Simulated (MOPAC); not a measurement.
**C4H5NS (2-methylthiazole): PM6**

Aim: the vertical ionisation energy of C4H5NS (2-methylthiazole) at PM6, from 2 runs. 

The results are computed with MOPAC 23.2.5.

8 further runs of the same task are left out: 8 set aside as unsound or not needed.

## 1. Starting point

C4H5NS has 11 atoms, charge 0, and is taken as a singlet. As SMILES, `Cc1nccs1`. The shape was relaxed beforehand at PM6.

Bond lengths: C1–C2 1.468 Å, C2–N3 1.312 Å, N3–C4 1.416 Å, C4–C5 1.362 Å, C2–S6 1.792 Å, C5–S6 1.741 Å, C1–H7 1.107 Å, C1–H8 1.102 Å, C1–H9 1.103 Å, C4–H10 1.086 Å, C5–H11 1.075 Å. Some angles: C1–C2–N3 128.1°, C1–C2–S6 119.8°, N3–C2–S6 112.1°, C2–N3–C4 112.2°, N3–C4–C5 115.7°, C4–C5–S6 109.7°, C2–S6–C5 90.2°, C2–C1–H7 111.3°, C2–C1–H8 112.1°, C2–C1–H9 112.0°.

## 2. Vibrational wavenumbers at PM6

Contents of c4h5ns.mop:

```
PM6 FORCE THERMO(200,600,200) AUX(PRECISION=6) T=10M THREADS=1
C4H5NS
Cc1nccs1
C -0.679752 1 -0.759287 1 1.684824 1
C -0.154472 1 -0.200769 1 0.432983 1
N 1.062321 1 -0.295833 1 -0.048295 1
C 1.201815 1 0.374145 1 -1.287699 1
C 0.080043 1 0.987364 1 -1.758226 1
S -1.232809 1 0.746060 1 -0.640816 1
H 0.098990 1 -1.324807 1 2.231121 1
H -1.515440 1 -1.456461 1 1.508986 1
H -1.041013 1 0.026571 1 2.368587 1
H 2.181394 1 0.344346 1 -1.756430 1
H -0.049116 1 1.548781 1 -2.666280 1
```

Launch:

```sh
$ mopac c4h5ns.mop
```

c4h5ns.out (excerpt; [...] marks lines left out):

```text
MOPAC v23.2.5
PM6 CALCULATION RESULTS
[...]
           Empirical Formula: C4 H5 N S  =    11 atoms
      MOLECULAR POINT GROUP   :   Cs
[...]
 DIPOLE           X         Y         Z       TOTAL
 POINT-CHG.    -0.919    -0.443    -0.001     1.021
 HYBRID         0.342    -0.921    -0.001     0.982
 SUM           -0.577    -1.364    -0.002     1.481
          GRADIENT NORM =   0.01963
[...]
         ENERGY IS NOT MEANINGFULL. ZERO POINT ENERGY PRINTED
[...]
 FREQUENCY          -138.06         C  1 -- H  9         +33.4% (-99.9%)      0.0%
[...]
 FREQUENCY           211.36         C  1 -- C  2         +22.5% (201.4%)      0.0%
[...]
 FREQUENCY          2682.09         C  1 -- H  9         +49.2% ( 72.2%)     98.2%
[...]
 FREQUENCY          2752.21         C  4 -- H 10         +88.2% ( 96.2%)    100.0%
[...]
 FREQUENCY          2771.26         C  5 -- H 11         +83.3% ( 92.2%)    100.0%
[...]
 FREQUENCY          2778.60         C  1 -- H  8         +31.3% ( 54.1%)     95.6%
[...]
   TEMP. (K)   PARTITION FUNCTION   H.O.F.    ENTHALPY  HEAT CAPACITY ENTROPY
                                   KCAL/MOL   CAL/MOLE    CAL/K/MOL  CAL/K/MOL
 298.00  VIB.     0.6976D+01                  1877.6203    14.9893    10.1609
         ROT.     0.1495D+06                   888.2803     2.9808    26.6583
         INT.     0.1043D+07                  2765.9006    17.9701    36.8192
         TRA.     0.9545D+27                  1480.4672     4.9680    39.6903
         TOT.                       27.147    4246.3678    22.9381    76.5096
 200.00  VIB.     0.2653D+01                   712.6173     8.8347     5.5019
         ROT.     0.8219D+05                   596.1613     2.9808    25.4697
[...]
           FORCE CONSTANT IN CARTESIAN COORDINATES (Millidynes/A)
    ATOM   CHEMICAL       X               Y               Z
   NUMBER   SYMBOL  FORCE CONSTANT  FORCE CONSTANT  FORCE CONSTANT
      1       C        7.895383        6.222364        6.018786
      2       C       12.053480        6.747199        2.037595
      3       N        9.321779        8.455907        1.075707
      4       C        8.435547       11.507751        2.157155
      5       C        6.954097       10.233758        1.594404
      6       S        3.791056        4.276686        0.438135
      7       H        1.243562        3.552213        0.504790
      8       H        1.221303        1.224839        2.799861
      9       H        1.222473        1.223117        2.800415
     10       H        2.420522        2.587851        0.353531
[...]
 * JOB ENDED NORMALLY *
[...]
```

Run time: 0.38 s. Hardware: 1 thread of Arm Neoverse N1, shared host.

## 3. The doublet cation: the energy at PM6

Contents of input.mop:

```
pm6 uhf doublet charge=1 1scf disp aux(precision=6) threads=1
C4H5NS charge 1

C     -0.679752 1    -0.759287 1     1.684824 1
C     -0.154472 1    -0.200769 1     0.432983 1
N      1.062321 1    -0.295833 1    -0.048295 1
C      1.201815 1     0.374145 1    -1.287699 1
C      0.080043 1     0.987364 1    -1.758226 1
S     -1.232809 1     0.746060 1    -0.640816 1
H      0.098990 1    -1.324807 1     2.231121 1
H     -1.515440 1    -1.456461 1     1.508986 1
H     -1.041013 1     0.026571 1     2.368587 1
H      2.181394 1     0.344346 1    -1.756430 1
H     -0.049116 1     1.548781 1    -2.666280 1
```

Launch:

```sh
$ mopac input.mop
```

input.out (excerpt; [...] marks lines left out):

```text
MOPAC v23.2.5
PM6 CALCULATION RESULTS
[...]
           Empirical Formula: C4 H5 N S  =    11 atoms
      MOLECULAR POINT GROUP   :   Cs
[...]
     SCF FIELD WAS ACHIEVED
[...]
                              SUM =        236.13115 KCAL/MOL = FINAL HEAT OF FORMATION
          TOTAL ENERGY            =       -902.21423 EV
          ELECTRONIC ENERGY       =      -3483.33484 EV
          CORE-CORE REPULSION     =       2581.12061 EV
          COSMO AREA              =        128.62 SQUARE ANGSTROMS
          COSMO VOLUME            =        118.77 CUBIC ANGSTROMS
          IONIZATION POTENTIAL    =         15.585458 EV
          ALPHA SOMO LUMO (EV)    =        -15.585 -6.355
          BETA  SOMO LUMO (EV)    =        -15.604 -8.690
          NO. OF ALPHA ELECTRONS  =         16
          NO. OF BETA  ELECTRONS  =         15
          MOLECULAR WEIGHT        =         99.1502         POINT GROUP:  Cs
[...]
              NET ATOMIC CHARGES AND DIPOLE CONTRIBUTIONS
  ATOM NO.   TYPE          CHARGE      No. of ELECS.   s-Pop       p-Pop       d-Pop
    1          C          -0.504276        4.5043     1.08498     3.41930
    2          C           0.166144        3.8339     1.16339     2.67046
    3          N          -0.249148        5.2491     1.71344     3.53571
    4          C           0.196699        3.8033     1.14532     2.65798
    5          C          -0.392871        4.3929     1.16046     3.23241
    6          S           0.626264        5.3737     1.90922     3.28958     0.17493
    7          H           0.240496        0.7595     0.75950
    8          H           0.218456        0.7815     0.78154
    9          H           0.219023        0.7810     0.78098
   10          H           0.224772        0.7752     0.77523
   11          H           0.254440        0.7456     0.74556
 DIPOLE           X         Y         Z       TOTAL
 POINT-CHG.    -1.799     0.852    -0.521     2.057
 HYBRID        -0.818     0.489    -0.416     1.040
 SUM           -2.617     1.341    -0.936     3.086
[...]
                    (S**2)  =    0.844173
[...]
 * JOB ENDED NORMALLY *
[...]
```

It took 0.06 s on 1 thread of Arm Neoverse N1, shared host.

## 4. Results

Level: PM6.

```
                                          quantity                  value
                     run 2, PM6: heat of formation          27.1 kcal/mol
            run 2, PM6: lowest harmonic wavenumber  138i cm⁻¹ (imaginary)
           run 2, PM6: highest harmonic wavenumber              2779 cm⁻¹
                      doublet cation: total energy           -33.15576 Eh
        doublet cation: HOMO energy (over α and β)              -15.59 eV
        doublet cation: LUMO energy (over α and β)               -8.69 eV
                 doublet cation: heat of formation         236.1 kcal/mol
                              doublet cation: ⟨S²⟩                  0.844
vertical ionisation energy (to the doublet cation)               9.062 eV
```

What this shows: Removing an electron at fixed nuclei costs 9.06 eV (874 kJ/mol). 1 mode is imaginary (lowest 138i cm⁻¹): a first-order saddle point.
